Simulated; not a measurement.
# CO3: the cost of one run

Method: the levels named in each step.

## Step 1: Starting point

Bond lengths: O1–C2 1.255 Å, C2–O3 1.251 Å, C2–O4 1.252 Å. Angles: O1–C2–O3 119.9°, O1–C2–O4 119.9°, O3–C2–O4 120.2°.

Structure file:

```xyz
4

O    -0.6302   -1.0830   -0.0024
C     0.0007    0.0024   -0.0001
O    -0.6228    1.0873    0.0044
O     1.2530   -0.0042   -0.0020
```

## Step 2: A rough first relaxation, PBE-D4/def2-SVP

This run stands in another session on the same molecule. It ended at:

```xyz
4

O    -0.6344   -1.0900   -0.0024
C     0.0002    0.0006    0.0000
O    -0.6270    1.0955    0.0045
O     1.2620   -0.0037   -0.0020
```

## Step 3: Relaxation, PBE0-D4/def2-TZVPP

Input file input.yaml:

```yaml
crystal:
  periodic: [false, false, false]
  atoms:
    - { symbol: O, position_ang: [-0.63441678, -1.09003028, -0.00241182] }
    - { symbol: C, position_ang: [0.00017592, 0.00059608, -1.205e-05] }
    - { symbol: O, position_ang: [-0.62703724, 1.09550872, 0.00445004] }
    - { symbol: O, position_ang: [1.2620081, -0.00368453, -0.00203617] }
basis:
  gaussian: { orbitals: def2-TZVPP }
hamiltonian:
  xc: pbe0
  dispersion: d4
relax:
  f_tol: 0.002
  max_steps: 150
```

On the command line:

```bash
> dft run input.yaml --threads 2 --pin off --max-ram 5120MiB --backend cpu --events-out ev --progress --plain --runs-dir out
```

Q: Estimate wall time and peak memory on 2 threads of Intel Xeon Platinum 8488C (Sapphire Rapids), shared host.

About 8.1 s, with a peak of 0.19 GiB.
